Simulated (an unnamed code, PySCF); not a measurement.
Wanted: the gas-phase enthalpy of formation of CCC(O)CC at 298 K. Reaction (SMILES): CCC(O)CC + 4 C (CH4) -> 4 CC (C2H6) [ethane] + CO (CH4O) [methanol]; bond separation energy.

Structures are relaxed separately at B3LYP-D3(BJ)/def2-TZVP in the unnamed code, one conformer each, not searched for the lowest. Cores are frozen in the correlated levels unless marked. Open shells are spin-unrestricted. No spin-orbit coupling. No relativistic terms. CBS(X,Y): correlation extrapolated as X^-3; Hartree-Fock from the larger set. [CCSD(T)-MP2]/basis is that difference in the basis named. Thermal terms are rigid-rotor harmonic-oscillator values from B3LYP-D3(BJ) frequencies (PySCF) at 298.15 K and 1 atm. 1 Eh = 627.5095 kcal/mol. PBE is always shown; the other two functionals were drawn at random. The atomisation route leaves out scalar relativity and anharmonic zero-point terms, the atoms' spin-orbit terms, and in the frozen-core level the core correlation. Atomic data: G2/97 table in ASE.

Tabulated enthalpies of formation of the partners: C (CH4) -17.8 kcal/mol, ATcT 1.112; CC (C2H6) -20.0 kcal/mol, ATcT 1.112; CO (CH4O) -48.0 kcal/mol, ATcT 1.112. G2/97 and CRC values are older and not checked against later work.

```csv
level,computed ΔH of the reaction (kcal/mol),ΔHf by atomisation and measured atoms (kcal/mol)
PBE/def2-TZVPD (unnamed code),13.5,-93.6
B3LYP-D3(BJ)/def2-TZVPD (unnamed code + dftd3),15.2,-72.3
PBE0-D4/def2-TZVPD (unnamed code + dftd4),15.4,-79.6
"RI-MP2/CBS(cc-pVTZ,cc-pVQZ)+[CCSD(T)-MP2]/cc-pVTZ (unnamed code)",17.5,-74.6
```

Task: Derive ΔHf from the reaction at each level, and compare how far the levels part by the two routes.

Result: 
The partners sum to -56.8 kcal/mol (products minus other reactants), so ΔHf = (-56.8 - ΔH):
- PBE/def2-TZVPD: -70.3; errors +5.0 by the reaction, -18.3 by atomisation
- B3LYP-D3(BJ)/def2-TZVPD: -72.0; errors +3.3 by the reaction, +3.0 by atomisation
- PBE0-D4/def2-TZVPD: -72.2; errors +3.1 by the reaction, -4.3 by atomisation
- RI-MP2/CBS(cc-pVTZ,cc-pVQZ)+[CCSD(T)-MP2]/cc-pVTZ: -74.3; errors +1.0 by the reaction, +0.7 by atomisation
All levels span 4.0 kcal/mol by the reaction and 21.3 by atomisation; without PBE they span 2.3 and 7.3. The errors are against the measured -75.3 kcal/mol (CRC Handbook).
